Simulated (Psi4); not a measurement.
# SiNH3F− (SMILES N[SiH-]F) at B97-D/def2-SVPD (density fitting)

Aim: the electrostatic solvation energy at fixed shape (IEF-PCM, ethanol) of SiNH3F− at B97-D/def2-SVPD (density fitting), from 2 runs. 

Program for the calculation: Psi4 1.11.

1 further run of the same task is left out (set aside as unsound or not needed).

## (1) The structure to begin with

The species is SiNH3F− (6 atoms), meant as a singlet with charge -1. As SMILES, `N[SiH-]F`. The coordinates come from a GFN2-xTB relaxation. This is one conformer, not always the lowest.

Bond lengths: N1–Si2 1.786 Å, Si2–F3 1.719 Å, N1–H4 1.014 Å, N1–H5 1.021 Å, Si2–H6 1.560 Å. Angles: N1–Si2–F3 97.4°, N1–Si2–H6 102.8°, F3–Si2–H6 93.1°, Si2–N1–H4 111.3°, Si2–N1–H5 115.3°, H4–N1–H5 107.1°.

## (2) The energy at B97-D/def2-SVPD (density fitting)

input.dat reads:

```
memory 1.6 GB

molecule system {
  -1 1
  N     -1.33465687     0.12113144    -1.24034064
  Si    -0.03477096    -1.08215167     1.63278006
  F      2.53935727    -2.57529987     0.33140127
  H     -2.68603782     1.43556825    -0.89491760
  H     -0.06060352     0.92126038    -2.44978426
  H      1.57673079     1.17949146     2.62086116
  units au
  symmetry c1
}


energy_value, wavefunction = energy('b97-d/def2-SVPD', return_wfn=True)
```

Launch:

```bash
$ psi4 -n 1 input.dat output.dat
```

output.dat:

```text
Psi4 1.11 release

   => Loading Basis Set <=

    Name: DEF2-SVPD
    Role: ORBITAL
    Keyword: BASIS

   => B97-D: Empirical Dispersion <=

        s6 =       1.250000
    alpha6 =      20.000000
       sr6 =       1.100000

         ---------------------------------------------------------
                                   SCF
                              RKS Reference
                        1 Threads,   1525 MiB Core
         ---------------------------------------------------------

  ==> Geometry <==

    Molecular point group: c1
    Full point group: C1

    Geometry (in Bohr), charge = -1, multiplicity = 1:

       Center              X                  Y                   Z               Mass
    ------------   -----------------  -----------------  -----------------  -----------------
         N           -1.762809684445     1.276435939289    -1.769671603536    14.003074004430
         SI          -0.462923774445     0.073152829289     1.103449096464    27.976926534650
         F            2.111204455555    -1.419995370711    -0.197929693536    18.998403162730
         H           -3.114190634445     2.590872749289    -1.424248563536     1.007825032230
         H           -0.488756334445     2.076564879289    -2.979115223536     1.007825032230
         H            1.148577975555     2.334795959289     2.091530196464     1.007825032230

  Running in c1 symmetry.

  Rotational constants: A =      0.65943  B =      0.25543  C =      0.19547 [cm^-1]
  Rotational constants: A =  19769.29816  B =   7657.71801  C =   5859.96681 [MHz]
  Nuclear repulsion =  105.937450389034623

  Charge       = -1
  Multiplicity = 1
  Electrons    = 34
  Nalpha       = 17
  Nbeta        = 17

  ==> Algorithm <==

  SCF Algorithm Type is DF.
  DIIS enabled.
  MOM disabled.
  Fractional occupation disabled.
  Guess Type is SAD.
  Energy threshold   = 1.00e-06
  Density threshold  = 1.00e-06
  Integral threshold = 1.00e-12

  ==> Primary Basis <==

  Basis Set: DEF2-SVPD
    Blend: DEF2-SVPD
    Number of shells: 39
    Number of basis functions: 91
    Number of Cartesian functions: 97
    Spherical Harmonics?: true
    Max angular momentum: 2

  ==> DFT Potential <==

   => LibXC <=

    Version 7.1.2

   => Composite Functional: B97-D <=

    B97-D GGA Exchange-Correlation Functional

    Deriv               =              1
    GGA                 =           TRUE
    Meta                =          FALSE

    Exchange Hybrid     =          FALSE
    MP2 Hybrid          =          FALSE

   => Exchange-Correlation Functionals <=

    1.0000       Becke 97-D

   => LibXC Density Thresholds  <==

    XC_GGA_XC_B97_D:  1.00E-14

   => Molecular Quadrature <=

    Radial Scheme          =       TREUTLER
    Pruning Scheme         =           NONE
    Nuclear Scheme         =       TREUTLER

    Blocking Scheme        =         OCTREE
    BS radius alpha        =              1
    Pruning alpha          =              1
    Radial Points          =             75
    Spherical Points       =            302
    Total Points           =         131448
    Total Blocks           =           1051
    Max Points             =            256
    Max Functions          =             90
    Weights Tolerance      =       1.00E-15

   => Loading Basis Set <=

    Name: (DEF2-SVPD AUX)
    Role: JKFIT
    Keyword: DF_BASIS_SCF

  ==> Integral Setup <==

  DFHelper Memory: AOs need 0.023 GiB; user supplied 0.806 GiB.
  SCF_SUBTYPE=INCORE selected. In-core MEM_DF algorithm will be used.
  Using in-core AOs.

  ==> MemDFJK: Density-Fitted J/K Matrices <==

    J tasked:                   Yes
    K tasked:                    No
    wK tasked:                   No
    Memory [MiB]:               825
    Algorithm:                 Core
    Schwarz Cutoff:           1E-12
    Mask sparsity (%):       0.1449
    Fitting Condition:        1E-10

   => Auxiliary Basis Set <=

  Basis Set: (DEF2-SVPD AUX)
    Blend: DEF2-UNIVERSAL-JKFIT
    Number of shells: 106
    Number of basis functions: 336
    Number of Cartesian functions: 401
    Spherical Harmonics?: true
    Max angular momentum: 4

  Cached 100.0% of DFT collocation blocks in 0.312 [GiB].

  Minimum eigenvalue in the overlap matrix is 6.3824870614E-04.
  Reciprocal condition number of the overlap matrix is 8.5125592048E-05.
    Using symmetric orthogonalization.

  ==> Pre-Iterations <==

  SCF Guess: Superposition of Atomic Densities via on-the-fly atomic UHF (no occupation information).

   -------------------------
    Irrep   Nso     Nmo
   -------------------------
     A         91      91
   -------------------------
    Total      91      91
   -------------------------

  ==> Iterations <==

                           Total Energy        Delta E     RMS |[F,P]|

   @DF-RKS iter SAD:  -445.10188756090383   -4.45102e+02   0.00000e+00
   @DF-RKS iter   1:  -445.22668109546584   -1.24794e-01   1.07252e-02 ADIIS/DIIS
   @DF-RKS iter   2:  -443.11889168223644    2.10779e+00   2.30223e-02 ADIIS/DIIS
   @DF-RKS iter   3:  -445.65957241077643   -2.54068e+00   1.62208e-03 ADIIS/DIIS
   @DF-RKS iter   4:  -445.66528501605671   -5.71261e-03   1.42566e-03 ADIIS/DIIS
   @DF-RKS iter   5:  -445.67290638670033   -7.62137e-03   5.45829e-04 ADIIS/DIIS
   @DF-RKS iter   6:  -445.67414419632740   -1.23781e-03   8.99610e-05 DIIS
   @DF-RKS iter   7:  -445.67419250649669   -4.83102e-05   2.63488e-05 DIIS
   @DF-RKS iter   8:  -445.67419550631547   -2.99982e-06   5.37787e-06 DIIS
   @DF-RKS iter   9:  -445.67419564344993   -1.37134e-07   1.63326e-06 DIIS
   @DF-RKS iter  10:  -445.67419565789055   -1.44406e-08   3.87455e-07 DIIS
  Energy and wave function converged.

  ==> Post-Iterations <==

   Electrons on quadrature grid:
      Ntotal   =   34.0000253987 ; deviation = 2.540e-05

    Orbital Energies [Eh]
    ---------------------

    Doubly Occupied:

       1A    -65.195443     2A    -24.015268     3A    -13.790435
       4A     -4.886698     5A     -3.310270     6A     -3.307215
       7A     -3.303035     8A     -0.816372     9A     -0.566612
      10A     -0.253305    11A     -0.240964    12A     -0.171641
      13A     -0.150331    14A     -0.130893    15A     -0.093054
      16A     -0.029518    17A      0.054329

    Virtual:

      18A      0.161460    19A      0.184120    20A      0.203014
      21A      0.229713    22A      0.237033    23A      0.251193
      24A      0.284096    25A      0.293721    26A      0.312253
      27A      0.321966    28A      0.337211    29A      0.356143
      30A      0.367262    31A      0.370322    32A      0.388876
      33A      0.397184    34A      0.416106    35A      0.422553
      36A      0.431285    37A      0.462835    38A      0.490297
      39A      0.508863    40A      0.514579    41A      0.544432
      42A      0.575864    43A      0.592337    44A      0.624140
      45A      0.635020    46A      0.662944    47A      0.678456
      48A      0.718168    49A      0.756979    50A      0.794314
      51A      0.800695    52A      0.821395    53A      0.841046
      54A      0.885730    55A      0.938030    56A      0.974329
      57A      1.009695    58A      1.037310    59A      1.044425
      60A      1.084934    61A      1.094100    62A      1.141092
      63A      1.174081    64A      1.215601    65A      1.248830
      66A      1.512142    67A      1.538791    68A      1.545297
      69A      1.604316    70A      1.673059    71A      1.884064
      72A      1.902226    73A      1.913939    74A      1.930679
      75A      2.019385    76A      2.042404    77A      2.158231
      78A      2.219899    79A      2.241304    80A      2.279245
      81A      2.374347    82A      2.755387    83A      2.796803
      84A      2.909214    85A      3.288587    86A      3.457615
      87A      3.470250    88A      3.490315    89A      3.532134
      90A      3.589046    91A      3.619954

    Final Occupation by Irrep:
              A
    DOCC [    17 ]
    NA   [    17 ]
    NB   [    17 ]

  @DF-RKS Final Energy:  -445.67419565789055

   => Energetics <=

    Nuclear Repulsion Energy =            105.9374503890346233
    One-Electron Energy =                -835.1584362370059580
    Two-Electron Energy =                 323.0813370855552193
    DFT Exchange-Correlation Energy =     -39.5316191157282546
    Empirical Dispersion Energy =          -0.0029277797462169
    VV10 Nonlocal Energy =                  0.0000000000000000
    Total Energy =                       -445.6741956578905501

Computation Completed

Properties will be evaluated at   0.000000,   0.000000,   0.000000 [a0]

Properties computed using the SCF density matrix

 Multipole Moments:

 ------------------------------------------------------------------------------------
     Multipole            Electronic (a.u.)      Nuclear  (a.u.)        Total (a.u.)
 ------------------------------------------------------------------------------------

 L = 1.  Multiply by 2.5417464519 to convert [e a0] to [Debye]
 Dipole X            :          2.4632208           -2.2741295            0.1890913
 Dipole Y            :         -3.6257118            4.1814664            0.5557547
 Dipole Z            :          0.1025684           -1.0326147           -0.9300463
 Magnitude           :                                                    1.0998204

 ------------------------------------------------------------------------------------

	total time  =          3 seconds =       0.05 minutes

    Psi4 run time: 0:00:02.92
```

Wall time 3.9 s (1 thread of INTEL XEON PLATINUM 8581C at 2.30GHz (Emerald Rapids), shared host); peak memory 0.54 GiB.

[end of part 1 of 2]
